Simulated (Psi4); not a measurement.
# CH4ClSi (SMILES [SiH2]CCl) at UB3LYP/6-31G(d) (spherical functions)

Aim: the vertical electron affinity of CH4ClSi at UB3LYP/6-31G* (spherical functions), from 2 runs. 

The results are computed with Psi4 1.11.

## (1) The structure to begin with

The species is CH4ClSi (7 atoms), meant as a doublet with charge 0. As SMILES, `[SiH2]CCl`. The coordinates come from a GFN2-xTB relaxation. This is one conformer, not always the lowest.

Bond lengths: Si1–C2 1.907 Å, C2–Cl3 1.791 Å, Si1–H4 1.453 Å, Si1–H5 1.458 Å, C2–H6 1.088 Å, C2–H7 1.090 Å. Angles: Si1–C2–Cl3 109.2°, Si1–C2–H6 113.5°, Si1–C2–H7 112.5°, Cl3–C2–H6 106.7°, Cl3–C2–H7 106.2°, C2–Si1–H4 111.2°, C2–Si1–H5 109.9°, H6–C2–H7 108.3°, H4–Si1–H5 116.2°.

## (2) A single-point energy at UB3LYP/6-31G(d) (spherical functions)

job.in reads:

```
memory 1600 mb

molecule molecule1 {
  0 2
  Si
  C 1 1.907071
  Cl 2 1.791199 1 109.18977
  H 1 1.453272 2 111.18042 3 52.64019
  H 1 1.457516 4 116.16019 2 -126.59337
  H 2 1.087825 3 106.74513 1 -123.06615
  H 2 1.09003 6 108.2893 3 113.94542
  symmetry c1
}

set globals {
  reference            uks
  puream               true
  e_convergence        1e-09
  d_convergence        1e-08
  scf_type             pk
  dft_radial_points    99
  dft_spherical_points 590
  maxiter              200
}

e, wfn = energy("b3lyp/6-31G*", return_wfn=True)
oeprop(wfn, "DIPOLE", "QUADRUPOLE", "MULLIKEN_CHARGES", title="B3LYP")
```

Started as:

```bash
$ psi4 -i job.in -o job.out -n 1
```

job.out:

```text
[...]
  Running in c1 symmetry.
[...]
  Nuclear repulsion =  132.998821084117765
[...]
  Multiplicity = 2
[...]
  Nalpha       = 21
  Nbeta        = 20
[...]
    Number of basis functions: 58
[...]
   @UKS iter   1:  -790.01735755288200   -2.53116e-01   7.93825e-03 ADIIS/DIIS
[...]
   @UKS iter  12:  -790.13796895987446   -1.36424e-12   4.96585e-09 DIIS
[...]
   @S^2 Observed:                7.514807800E-01
[...]
    Orbital Energies [Eh]
    ---------------------
    Alpha Occupied:
       1A   -101.519053     2A    -66.127696     3A    -10.234354
       4A     -9.451265     5A     -7.214644     6A     -7.204464
       7A     -7.204347     8A     -5.292155     9A     -3.653725
      10A     -3.648495    11A     -3.647994    12A     -0.855288
      13A     -0.677608    14A     -0.536665    15A     -0.461712
      16A     -0.429738    17A     -0.380757    18A     -0.370069
      19A     -0.299626    20A     -0.286651    21A     -0.215955
    Alpha Virtual:
      22A      0.006659    23A      0.037589    24A      0.075047
      25A      0.097383    26A      0.116613    27A      0.121571
[...]
  @UKS Final Energy:  -790.13796895987446
   => Energetics <=
    Nuclear Repulsion Energy =            132.9988210841177647
    One-Electron Energy =               -1354.9110698156960098
    Two-Electron Energy =                 477.0021763185533814
    DFT Exchange-Correlation Energy =     -45.2278965468495855
    Empirical Dispersion Energy =           0.0000000000000000
    VV10 Nonlocal Energy =                  0.0000000000000000
    Total Energy =                       -790.1379689598744562
[...]
 Multipole Moments:
 ------------------------------------------------------------------------------------
     Multipole            Electronic (a.u.)      Nuclear  (a.u.)        Total (a.u.)
 ------------------------------------------------------------------------------------
 L = 1.  Multiply by 2.5417464519 to convert [e a0] to [Debye]
 Dipole X            :          0.8569646           -0.9310012           -0.0740366
 Dipole Y            :         -4.2967886            5.0367358            0.7399471
 Dipole Z            :          2.8288594           -2.9841548           -0.1552954
 Magnitude           :                                                    0.7596840
 L = 2.  Multiply by 1.3450342976 to convert [e a0^2] to [Debye ang]
 Quadrupole XX       :        -34.5752644            9.6481167          -24.9271476
 Quadrupole XY       :         -0.8707680            0.9201934            0.0494254
[...]
  Mulliken Charges: (a.u.)
   Center  Symbol    Alpha    Beta     Spin     Total
       1    SI     7.34551  6.36531  0.98020  0.28919
       2     C     3.27978  3.28416 -0.00437 -0.56394
       3    CL     8.53570  8.53780 -0.00210 -0.07350
       4     H     0.51764  0.51363  0.00401 -0.03127
       5     H     0.52579  0.52217  0.00362 -0.04797
       6     H     0.39361  0.39299  0.00062  0.21340
       7     H     0.40196  0.38394  0.01802  0.21411
   Total alpha = 21.00000, Total beta = 20.00000, Total charge =  0.00000
    Psi4 run time: 0:00:16.40
```

It took 18 s on 1 thread of Intel Xeon Platinum 8375C at 2.90GHz (Ice Lake), shared host; peak memory 0.81 GiB.

## (3) The singlet anion: energy and forces at B3LYP/6-31G(d) (spherical functions)

job.py reads:

```python
import psi4

psi4.set_memory(1600000000)
psi4.set_num_threads(1)
psi4.core.set_output_file('run.log', False)

molecule = psi4.geometry("""
-1 1
Si    -0.545550     0.186730    -1.006000
C      0.561640    -0.080140     0.523650
Cl     0.748560    -1.837440     0.815800
H     -1.797100    -0.541410    -0.881770
H     -0.656700     1.611140    -1.294190
H      1.563960     0.327040     0.409970
H      0.125200     0.334090     1.432550
symmetry c1
no_reorient
no_com
""")

psi4.set_options({
    'basis': '6-31G*',
    'puream': True,
    'e_convergence': 1e-09,
    'd_convergence': 1e-08,
    'scf_type': 'pk',
    'dft_radial_points': 99,
    'dft_spherical_points': 590,
})

e_tot, wfn = psi4.gradient('b3lyp', return_wfn=True)
print('gradient / Eh bohr^-1')
print(e_tot.np.round(6))
print(f'energy = {wfn.energy():.10f} Eh')
```

Started as:

```bash
$ python job.py
```

run.log:

```text
[...]
  Running in c1 symmetry.
[...]
  Nuclear repulsion =  132.998830648803732
[...]
  Multiplicity = 1
[...]
  Nalpha       = 21
  Nbeta        = 21
[...]
    Number of basis functions: 58
[...]
   @RKS iter   1:  -789.92744473474681   -1.63203e-01   9.84242e-03 DIIS/ADIIS
[...]
   @RKS iter  11:  -790.15452317299048   -8.41283e-12   6.83713e-09 DIIS
[...]
    Orbital Energies [Eh]
    ---------------------
    Doubly Occupied:
       1A   -101.345933     2A    -65.850992     3A    -10.037816
       4A     -9.278147     5A     -7.040789     6A     -7.031843
       7A     -7.031642     8A     -5.014873     9A     -3.373907
      10A     -3.373381    11A     -3.369434    12A     -0.675599
      13A     -0.484128    14A     -0.293452    15A     -0.267706
      16A     -0.244406    17A     -0.177207    18A     -0.133617
      19A     -0.128707    20A     -0.096119    21A      0.069533
[...]
  @RKS Final Energy:  -790.15452317299048
   => Energetics <=
    Nuclear Repulsion Energy =            132.9988306488037324
    One-Electron Energy =               -1363.5962820943873339
    Two-Electron Energy =                 485.8611404417696349
    DFT Exchange-Correlation Energy =     -45.4182121691765204
    Empirical Dispersion Energy =           0.0000000000000000
    VV10 Nonlocal Energy =                  0.0000000000000000
    Total Energy =                       -790.1545231729904799
[...]
 Multipole Moments:
 ------------------------------------------------------------------------------------
     Multipole            Electronic (a.u.)      Nuclear  (a.u.)        Total (a.u.)
 ------------------------------------------------------------------------------------
 L = 1.  Multiply by 2.5417464519 to convert [e a0] to [Debye]
 Dipole X            :        -14.0820321           14.5377009            0.4556687
 Dipole Y            :         52.6151472          -51.7260370            0.8891102
 Dipole Z            :         -3.0125770            4.9001732            1.8875962
 Magnitude           :                                                    2.1356896
[...]
  -Total Gradient:
     Atom            X                  Y                   Z
    ------   -----------------  -----------------  -----------------
       1       -0.036553060999     0.024640719545     0.053194218105
       2        0.015454810925    -0.022107092991    -0.010501329375
       3       -0.004663427449     0.020441986795    -0.008180174026
       4        0.022634706419    -0.001598679305    -0.016334492669
       5        0.010690719137    -0.022171523710    -0.011079646720
       6       -0.002218831726    -0.002790986142     0.002781299295
       7       -0.005345722788     0.003585932150    -0.009878190616
[...]
```

On the terminal:

```text
gradient / Eh bohr^-1
[[-0.036553  0.024641  0.053194]
 [ 0.015455 -0.022107 -0.010501]
 [-0.004663  0.020442 -0.00818 ]
 [ 0.022635 -0.001599 -0.016334]
 [ 0.010691 -0.022172 -0.01108 ]
 [-0.002219 -0.002791  0.002781]
 [-0.005346  0.003586 -0.009878]]
energy = -790.1545231730 Eh
```

Run time: 17 s. Hardware: 1 thread of Intel Xeon Platinum 8375C at 2.90GHz (Ice Lake), shared host; peak memory 0.81 GiB.

## (4) Summary of results

At UB3LYP/6-31G* (spherical functions):

```
                                                            quantity          value
                                       doublet CH4ClSi: total energy  -790.13797 Eh
                                      doublet CH4ClSi: dipole moment         1.93 D
                 doublet CH4ClSi: HOMO energy (highest over α and β)       -5.88 eV
                  doublet CH4ClSi: LUMO energy (lowest over α and β)       -2.69 eV
                                               doublet CH4ClSi: ⟨S²⟩          0.751
                                         singlet anion: total energy  -790.15452 Eh
                                          singlet anion: HOMO energy        1.89 eV
                                          singlet anion: LUMO energy        5.34 eV
singlet anion: HOMO–LUMO gap (to an unbound level, set by the basis)        3.45 eV
                             singlet anion: largest force on an atom     3.553 eV/Å
                   vertical electron affinity (to the singlet anion)       0.450 eV
```

In words: At fixed nuclei the extra electron is bound by 0.45 eV (10.4 kcal/mol). The basis has no diffuse functions, so the error can be as large as this value. The HOMO (singlet anion) lies at positive energy, 1.89 eV; only total energies tell whether the electron is bound.
